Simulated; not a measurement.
The volume per atom in a series of structures.

Cell A: Sr (fcc, Fm-3m), 1 atom in the cell, k-point mesh 18×18×18 on the run's own vectors.
```
CELL_PARAMETERS angstrom
      0.00000     3.01914     3.01914
      3.01914     0.00000     3.01914
      3.01914     3.01914     0.00000
ATOMIC_POSITIONS crystal
  Sr 0.00000 0.00000 0.00000
```

Cell B: Sr (diamond, Fd-3m), 2 atoms in the cell; this is a structure built by hand that this text hasn't matched to a measured one, k-point mesh 12×12×12 on the run's own vectors.
```
Sr
1.0
    0.00000     4.79801     4.79801
    4.79801     0.00000     4.79801
    4.79801     4.79801     0.00000
Sr
2
Direct
  0.50000   0.50000   0.50000
  0.75000   0.75000   0.75000
```

Plane-wave PAW calculations with the program, its default PAW set. Each column's cells are at rest at that level. No structure search was made; lower ones may exist. The meshes named are those of the closing points.

Values (Å³):

| cell | PBE | r2SCAN (own geometry) |
|---|---|---|
| A | 55.04 | 56.83 |
| B | 110.45 | 113.51 |

With PBE the value of B exceeds that of A by 55.41 Å³. With r2SCAN (own geometry) the value of B exceeds that of A by 56.68 Å³.
